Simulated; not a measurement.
Geometry (Å), basis def2-TZVPD:
```xyz
5

N      0.00000     0.00000     0.00000
H      0.01429     0.96188    -0.35397
H      0.83340    -0.49769    -0.32934
H     -0.84033    -0.47735    -0.34162
H     -0.00736     0.01317     1.02494
```

Output of a run of the program:

```
Functional definition: r2SCANh
integrals: 0.01 GiB planned
383 factors; their error is unknown
mean field: 0.14 GiB planned
mean field evaluation 1: about -1534.6285 eV, gradient 8.9e1 eV
mean field evaluation 2: about -1530.1475 eV, gradient 9.2e1 eV
mean field evaluation 4: about -1547.8837 eV, gradient 3.0e-1 eV
mean field evaluation 8: about -1547.8732 eV, gradient 7.7e-4 eV
mean field -1547.87321140 eV, -56.8832913330 hartree, gradient 1.5e-5 eV, S^2 0.000000; 0 other end points of the search recorded, 0 dependent functions left out
the calculation of the forces begins
reference -1547.87321789 eV, -56.8832915714 hartree; 5, 5 occupied and 68, 68 virtual orbitals, 383 factors
Total energy: -1547.87321789 eV, -56.8832915714 hartree
Atom 0 at    -0.000000     0.000000     0.000000 Å, force    -0.000000    -0.000000     0.000000 eV/Å
Atom 1 at     0.014285     0.961884    -0.353972 Å, force    -0.001924    -0.129533     0.047668 eV/Å
Atom 2 at     0.833398    -0.497695    -0.329345 Å, force    -0.112230     0.067022     0.044352 eV/Å
Atom 3 at    -0.840327    -0.477354    -0.341619 Å, force     0.113164     0.064284     0.046005 eV/Å
Atom 4 at    -0.007357     0.013165     1.024936 Å, force     0.000990    -0.001773    -0.138025 eV/Å
Dipole moment:     0.000000     0.000000    -0.000000 e Å
```

**Question.** Write an input that produces this run.

**Answer.** Several could match; the one computed here: 
Input:
```yaml
crystal:
  periodic: [false, false, false]
  atoms:
    - {symbol: N, position_ang: [-0.00000000, 0.00000000, 0.00000000]}
    - {symbol: H, position_ang: [0.01428541, 0.96188359, -0.35397200]}
    - {symbol: H, position_ang: [0.83339821, -0.49769460, -0.32934452]}
    - {symbol: H, position_ang: [-0.84032710, -0.47735428, -0.34161902]}
    - {symbol: H, position_ang: [-0.00735652, 0.01316529, 1.02493554]}
basis:
  gaussian:
    orbitals: def2-TZVPD
hamiltonian:
  xc: {name: r2SCANh}
total_charge: 1
output: {forces: true}
```
